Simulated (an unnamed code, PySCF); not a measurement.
Species: sum formula H3SiO, charge 0, multiplicity 2. It need not be the lowest isomer of its formula. SMILES: [O][SiH3]
Geometry: optimised at B3LYP-D3(BJ)/def2-TZVP (unnamed code).


Wanted: enthalpy of formation at 298 K (from the atomisation energy, B3LYP-D3(BJ)/def2-TZVP harmonic zero-point and thermal terms from PySCF, and the atoms' enthalpies of formation in the G2/97 table, which holds older values for B and Si; no spin-orbit terms, and no core term in the frozen-core levels), in eV. Cores are frozen in the correlated levels unless marked. UHF or UKS for open shells. No spin-orbit coupling. Non-relativistic. The coupled-cluster limit lacks core correlation, which all-electron functionals hold. CBS(X,Y): correlation extrapolated as X^-3; Hartree-Fock from the larger set. [CCSD(T)-MP2]/basis is that difference in the basis named.

```
level                program  enthalpy of formation at 298 K (eV)
-------------------  -------  -----------------------------------
HF/cc-pV(T+d)Z       unnamed                                 3.64
HF/aug-cc-pV(Q+d)Z   unnamed                                 3.57
SCS-MP2/6-31G*       unnamed                                 1.88
SCS-MP2/def2-TZVPPD  unnamed                                 0.20
```

Question: What does RI-MP2/CBS(aug-cc-pV(T+d)Z,aug-cc-pV(Q+d)Z)+[CCSD(T)-MP2]/aug-cc-pV(T+d)Z (unnamed code) give?

Answer: -0.13 eV, so SCS-MP2/def2-TZVPPD differs from it by 0.33 eV.
